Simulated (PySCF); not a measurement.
**doublet [H2O3]+: levels of theory compared**

Aim: a comparison of 6 runs (UHF/3-21G, UB3LYP/6-31G*, U-wB97M-V/cc-pVTZ, U-wB97X/cc-pVTZ, UCAM-B3LYP/cc-pVTZ, USCS-MP2/cc-pVTZ) of doublet [H2O3]+. 

Program for the calculation: PySCF 2.14.0.

1 further run of the same task is left out (set aside as unsound or not needed).

### 1 The molecule

[H2O3]+ has 5 atoms, charge +1, and is taken as a doublet. SMILES of the parent species: `OOO`. The coordinates come from a PBE0-D4/def2-TZVP relaxation. This is one conformer, not always the lowest. That shape belongs to the parent species and isn't relaxed for this state.

Bond lengths: O1–O2 1.403 Å, O2–O3 1.403 Å, O1–H4 0.968 Å, O3–H5 0.968 Å. Angles: O1–O2–O3 108.0°, O2–O1–H4 102.8°, O2–O3–H5 102.8°.

### 2 A single-point energy at UHF/3-21G (run 1)

File calc.py:

```python
from pyscf import gto, scf

mol = gto.M(
    atom='''
O       -0.968320      -0.699970      -0.146130
O       -0.133650      -0.043580       0.770240
O        1.173090      -0.066850       0.261080
H       -1.310410       0.028200      -0.685190
H        1.239280       0.782200      -0.199990
''',
    max_memory=1860,
    charge=1,
    verbose=3,
    basis='3-21g',
    spin=1,
)

mf = scf.UHF(mol)
mf.conv_tol = 1e-10
mf.kernel()
if not mf.converged:
    mf = mf.newton().run(mf.mo_coeff, mf.mo_occ)

etot = mf.e_tot
print('E = %.10f Eh' % etot)
```

Launch:

```console
$ OMP_NUM_THREADS=1 python calc.py
```

The program printed:

```text
converged SCF energy = -223.906834473397  <S^2> = 0.81032992  2S+1 = 2.0594464
E = -223.9068344734 Eh
```

Run time: 0.95 s. Hardware: 1 thread of Arm Neoverse N1, shared host; peak memory 0.1 GiB.

### 3 The energy at UB3LYP/6-31G(d) (spherical functions) (run 2)

File input.py:

```python
from pyscf import gto, dft

molecule = gto.Mole()
molecule.atom = [
    ('O', (-0.968320, -0.699970, -0.146130)),
    ('O', (-0.133650, -0.043580, 0.770240)),
    ('O', (1.173090, -0.066850, 0.261080)),
    ('H', (-1.310410, 0.028200, -0.685190)),
    ('H', (1.239280, 0.782200, -0.199990)),
]
molecule.verbose = 3
molecule.charge = 1
molecule.max_memory = 1860
molecule.spin = 1
molecule.basis = '6-31g*'
molecule.build()

myscf = dft.UKS(molecule)
myscf.xc = 'b3lyp'
myscf.conv_tol = 1e-10
myscf.grids.level = 5
myscf.kernel()
if not myscf.converged:
    myscf = myscf.newton().run(myscf.mo_coeff, myscf.mo_occ)

e_final = myscf.e_tot
print('E = %.10f Eh' % e_final)
```

Launch:

```console
$ OMP_NUM_THREADS=1 python input.py
```

The program printed:

```text
WARN: HOMO -0.329095814531567 >= LUMO -0.329095814531565

converged SCF energy = -226.247716461065  <S^2> = 0.75339356  2S+1 = 2.0033907
E = -226.2477164611 Eh
```

It took 18 s on 1 thread of Arm Neoverse N1, shared host; peak memory 0.28 GiB.

Runs 3 to 4 aren't shown in full; the table further down has their settings and results.

### 4 The energy at UCAM-B3LYP/cc-pVTZ (run 5)

File calc.py:

```python
from pyscf import gto, dft

mol = gto.Mole()
mol.atom = '''
O   -0.968320  -0.699970  -0.146130
O   -0.133650  -0.043580   0.770240
O    1.173090  -0.066850   0.261080
H   -1.310410   0.028200  -0.685190
H    1.239280   0.782200  -0.199990
'''
mol.spin = 1
mol.basis = 'cc-pvtz'
mol.verbose = 3
mol.max_memory = 1860
mol.charge = 1
mol.build()

mf = dft.UKS(mol, xc='cam-b3lyp')
mf.conv_tol = 1e-10
mf.grids.level = 5
mf.kernel()
if not mf.converged:
    mf = mf.newton().run(mf.mo_coeff, mf.mo_occ)

energy = mf.e_tot
print(f'total energy: {energy:.8f} hartree')
```

Launch:

```console
$ OMP_NUM_THREADS=1 python calc.py
```

The program printed:

```text
WARN: HOMO -0.335814159410244 >= LUMO -0.335814159410242

converged SCF energy = -226.280363301839  <S^2> = 0.75423113  2S+1 = 2.0042267
total energy: -226.28036330 hartree
```

Run time: 96 s. Hardware: 1 thread of Arm Neoverse N1, shared host; peak memory 0.64 GiB.

### 5 The energy at USCS-MP2/cc-pVTZ (run 6)

File calc.py:

```python
from pyscf import gto, mp

mol = gto.M(
    atom='''
O     -0.968320    -0.699970    -0.146130
O     -0.133650    -0.043580     0.770240
O      1.173090    -0.066850     0.261080
H     -1.310410     0.028200    -0.685190
H      1.239280     0.782200    -0.199990
''',
    spin=1,
    basis='cc-pvtz',
    charge=1,
    verbose=4,
    max_memory=1860,
)

mf = mol.UHF()
mf.conv_tol = 1e-10
mf.kernel()
if not mf.converged:
    mf = mf.newton().run(mf.mo_coeff, mf.mo_occ)

pt = mp.MP2(mf, frozen=3).run()
etot = mf.e_tot + 1.2 * pt.e_corr_os + pt.e_corr_ss / 3
print('Final energy', etot)
```

Launch:

```console
$ OMP_NUM_THREADS=1 python calc.py
```

The program printed:

```text
PySCF version 2.14.0

[... 141 lines left out ...]
converged SCF energy = -225.244463750151  <S^2> = 0.80321651  2S+1 = 2.0525267
[... 1 line left out ...]
******** <class 'pyscf.mp.ump2.UMP2'> ********
nocc = (np.int64(10), np.int64(9)), nmo = (115, 115)
frozen orbitals 3
E(UMP2) = -225.914889455805  E_corr = -0.670425705653505
E(SCS-UMP2) = -225.902483723174  E_corr = -0.658019973022816
E_corr(same-spin) = -0.169027931263142
E_corr(oppo-spin) = -0.501397774390362
Final energy -225.90248372317382
```

Wall time 13 s (1 thread of Arm Neoverse N1, shared host); peak memory 0.38 GiB.

### 6 The series

| run | level | integration grid | nlc grid | energy (Eh) | HOMO energy (eV) | LUMO energy (eV) | ⟨S²⟩ | wall time |
| --- | --- | --- | --- | --- | --- | --- | --- | --- |
| 1 | UHF/3-21G | – | – | -223.906834 | -23.25 | -7.73 | 0.810 | 0.95 s |
| 2 | UB3LYP/6-31G* (spherical functions) | 5 | – | -226.247716 | -17.55 | -14.87 | 0.753 | 18 s |
| 3 | U-wB97M-V/cc-pVTZ | 5 | 1 | -226.288186 | -20.42 | -12.05 | 0.754 | 4.1 min |
| 4 | U-wB97X/cc-pVTZ | 5 | – | -226.292427 | -20.47 | -12.05 | 0.755 | 98 s |
| 5 | UCAM-B3LYP/cc-pVTZ | 5 | – | -226.280363 | -19.52 | -13.22 | 0.754 | 96 s |
| 6 | USCS-MP2/cc-pVTZ | – | – | -225.902484 | -23.09 | -7.40 | 0.803 | 13 s |

### 7 Summary of results

| quantity | value |
| --- | --- |
| run 6: total energy | -225.90248 Eh |
| run 6: HOMO energy (Hartree–Fock orbitals) (highest over α and β) | -23.09 eV |
| run 6: LUMO energy (Hartree–Fock orbitals) (lowest over α and β) | -7.40 eV |
| run 6: correlation energy (3 core orbitals frozen) | -658.0 mEh |
| run 6: ⟨S²⟩ of the reference determinant | 0.803 |

What this shows: Totals of different functionals can't be ranked against each other. All runs together took 7.8 min, the longest 4.1 min.
